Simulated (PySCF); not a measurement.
# One shape, several levels: CH5Si (SMILES C[SiH2])

We compute a comparison of 6 runs (UB3LYP/STO-6G, UPBE/STO-6G, USVWN5/STO-6G, NEVPT2(3,3)/STO-6G, UCCSDT/STO-6G, ROCCSD(T)/STO-6G) of CH5Si. Input form: a Python script.

The results are computed with PySCF 2.14.0.

5 further runs of the same task are left out: 1 that didn't finish, 4 set aside as unsound or not needed.

### Step 1. Starting point

CH5Si: 7 atoms, total charge 0, spin state doublet. As SMILES, `C[SiH2]`. The C1–H4 distance was set to 1.310 Å, away from the relaxed value.

Bond lengths: C1–Si2 1.875 Å, C1–H3 1.094 Å, C1–H5 1.092 Å, Si2–H6 1.491 Å, Si2–H7 1.490 Å. Angles: C1–Si2–H6 111.8°, C1–Si2–H7 111.8°, Si2–C1–H3 110.5°, Si2–C1–H5 110.8°, H6–Si2–H7 109.5°, H3–C1–H5 108.2°. A long bond or contact: C1–H4 1.310 Å.

### Step 2. A single-point energy at UB3LYP/STO-6G (run 1)

The input, geometry.xyz:

```xyz
7
CH5Si
C     -0.286967    -0.687175     0.010337
Si     0.011833     1.150825     0.229137
H     -0.369167    -0.938875    -1.051463
H      0.699200    -1.383300     0.519500
H     -1.211467    -0.991675     0.504637
H     -1.115867     1.962425    -0.310563
H      1.286233     1.584025    -0.410863
```

The input, job.py:

```python
from pyscf import gto, dft

system = gto.M(
    atom='geometry.xyz',
    max_memory=1860,
    verbose=3,
    basis='sto-6g',
    spin=1,
)

mf = dft.UKS(system, xc='b3lyp')
mf.grids.level = 5
mf.conv_tol = 1e-10
mf.kernel()
if not mf.converged:
    mf = mf.newton().run(mf.mo_coeff, mf.mo_occ)

e_final = mf.e_tot
print(f'total energy: {e_final:.8f} hartree')
```

Started as:

```bash
OMP_NUM_THREADS=1 python job.py
```

The log of the run:

```text
WARN: HOMO -0.0955598631988765 >= LUMO -0.0955598631988754

converged SCF energy = -329.38611420253  <S^2> = 0.7504669  2S+1 = 2.0004668
total energy: -329.38611420 hartree
```

Run time: 6.3 s. Hardware: 1 thread of Intel Xeon Platinum 8488C (Sapphire Rapids), shared host; peak memory 0.21 GiB.

### Step 3. A single-point energy at UPBE/STO-6G (run 2)

The input, calc.py:

```python
from pyscf import gto, dft

system = gto.M(
    atom='''
C       -0.286967      -0.687175       0.010337
Si       0.011833       1.150825       0.229137
H       -0.369167      -0.938875      -1.051463
H        0.699200      -1.383300       0.519500
H       -1.211467      -0.991675       0.504637
H       -1.115867       1.962425      -0.310563
H        1.286233       1.584025      -0.410863
''',
    max_memory=1860,
    verbose=3,
    charge=0,
    basis='sto-6g',
    spin=1,
)

mf = dft.UKS(system)
mf.xc = 'pbe'
mf.conv_tol = 1e-10
mf.grids.level = 5
mf.kernel()
if not mf.converged:
    mf = mf.newton().run(mf.mo_coeff, mf.mo_occ)

e_final = mf.e_tot
print('E(%s) = %.9f' % ('PBE', e_final))
```

Started as:

```bash
OMP_NUM_THREADS=1 python calc.py
```

The log of the run:

```text
converged SCF energy = -329.149231817396  <S^2> = 0.75083932  2S+1 = 2.0008391
E(PBE) = -329.149231817
```

It took 5.7 s on 1 thread of Intel Xeon Platinum 8488C (Sapphire Rapids), shared host; peak memory 0.21 GiB.

### Step 4. A single-point energy at USVWN5/STO-6G (run 3)

The input, run.py:

```python
from pyscf import gto, dft

mol = gto.Mole()
mol.atom = '''
C     -0.286967    -0.687175     0.010337
Si     0.011833     1.150825     0.229137
H     -0.369167    -0.938875    -1.051463
H      0.699200    -1.383300     0.519500
H     -1.211467    -0.991675     0.504637
H     -1.115867     1.962425    -0.310563
H      1.286233     1.584025    -0.410863
'''
mol.spin = 1
mol.basis = 'sto-6g'
mol.max_memory = 1860
mol.verbose = 3
mol.build()

mf = dft.UKS(mol, xc='svwn')
mf.grids.level = 5
mf.conv_tol = 1e-10
mf.kernel()
if not mf.converged:
    mf = mf.newton().run(mf.mo_coeff, mf.mo_occ)

e_tot = mf.e_tot
print('Final energy', e_tot)
```

Started as:

```bash
OMP_NUM_THREADS=1 python run.py
```

The log of the run:

```text
converged SCF energy = -327.747277067779  <S^2> = 0.75069769  2S+1 = 2.0006976
Final energy -327.7472770677794
```

Run time: 3.6 s. Hardware: 1 thread of Intel Xeon Platinum 8488C (Sapphire Rapids), shared host; peak memory 0.15 GiB.

Runs 4 to 5 aren't shown in full; the table further down has their settings and results.

### Step 5. The energy at ROCCSD(T)/STO-6G (run 6)

The input, job.py:

```python
from pyscf import gto, cc

mol = gto.Mole()
mol.atom = [
    ('C', (-0.286967, -0.687175, 0.010337)),
    ('Si', (0.011833, 1.150825, 0.229137)),
    ('H', (-0.369167, -0.938875, -1.051463)),
    ('H', (0.699200, -1.383300, 0.519500)),
    ('H', (-1.211467, -0.991675, 0.504637)),
    ('H', (-1.115867, 1.962425, -0.310563)),
    ('H', (1.286233, 1.584025, -0.410863)),
]
mol.basis = 'sto-6g'
mol.spin = 1
mol.verbose = 4
mol.charge = 0
mol.max_memory = 1860
mol.build()

mf = mol.ROHF()
mf.conv_tol = 1e-10
mf.kernel()
if not mf.converged:
    mf = mf.newton().run(mf.mo_coeff, mf.mo_occ)

mycc = cc.CCSD(mf, frozen=6)
mycc.kernel()
e_t = mycc.ccsd_t()
etot = mycc.e_tot + e_t
print('E = %.10f Eh' % etot)
```

Started as:

```bash
OMP_NUM_THREADS=1 python job.py
```

The log of the run:

```text
PySCF version 2.14.0

[... 57 lines left out ...]
converged SCF energy = -328.505231175667
[... 1 line left out ...]
WARN: RCCSD method does not support ROHF method. ROHF object is converted to UHF object and UCCSD method is called.
[... 12 lines left out ...]
Init t2, MP2 energy = -0.09302184171401
[... 13 lines left out ...]
UCCSD converged
[... 2 lines left out ...]
E = -328.6372997373 Eh
```

Wall time 0.97 s (1 thread of Intel Xeon Platinum 8488C (Sapphire Rapids), shared host); peak memory 0.12 GiB.

### Step 6. All runs side by side

| run | level | integration grid | active selection | energy (Eh) | dipole moment (D) of the reference | HOMO energy (eV) | LUMO energy (eV) | wall time |
| --- | --- | --- | --- | --- | --- | --- | --- | --- |
| 1 | UB3LYP/STO-6G | 5 | – | -329.386114 | 0.44 | -2.78 | 1.18 | 6.3 s |
| 2 | UPBE/STO-6G | 5 | – | -329.149232 | 0.38 | -1.68 | 0.53 | 5.7 s |
| 3 | USVWN5/STO-6G | 5 | – | -327.747277 | 0.28 | -1.37 | 0.32 | 3.6 s |
| 4 | NEVPT2(3,3)/STO-6G | – | mp2 natural orbitals | -328.610348 | 0.66 | – | – | 0.99 s |
| 5 | UCCSDT/STO-6G | – | – | -328.637603 | 0.67 | -6.38 | 6.65 | 2.4 s |
| 6 | ROCCSD(T)/STO-6G | – | – | -328.637300 | 0.66 | – | – | 0.97 s |

### Step 7. What came out

```
                                          quantity          value
                               run 6: total energy  -328.63730 Eh
       run 6: dipole moment (Hartree–Fock density)         0.66 D
run 6: correlation energy (6 core orbitals frozen)     -132.1 mEh
                             run 6: (T) correction      -0.79 mEh
          run 6: ⟨S²⟩ of the reference determinant          0.750
                              run 6: T1 diagnostic          0.006
```

In words: Over runs 1, 2, 3 the dipole moment (its size) runs from 0.28 D (USVWN5/STO-6G) to 0.44 D (UB3LYP/STO-6G). Totals of different functionals can't be ranked against each other. In runs 1, 2, 3, 4, 5, 6 the basis is minimal, so the values are rough. All runs together took 20 s, the longest 6.3 s.
